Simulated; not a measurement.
We consider solid chlorine, described by r²SCAN (PAW).

Settings: plane-wave cutoff 600 eV, 6×6×4 k mesh (along the axes of the cell as run), finite displacements, scalar-relativistic PAW data made under PBE.

Cell (measured lattice):

```
Cl
1.0
    3.15400    -2.27915     0.00000
    3.15400     2.27915     0.00000
    0.00000     0.00000     8.15490
Cl
4
Cartesian
  3.15400   1.73841   7.31035
  3.15400   0.54074   3.23290
  3.15400  -0.54074   4.92200
  3.15400  -1.73841   0.84455
```

Predict the electronic dielectric constant ε∞ (mean over three axes), with the ions held fixed.


- electronic dielectric constant ε∞ (mean over three axes) = 2.91

Note: the cell isn't this level's own, so it is under some stress, which shifts stiffness and frequencies.

Computing time: around 16 core-minutes (rough).
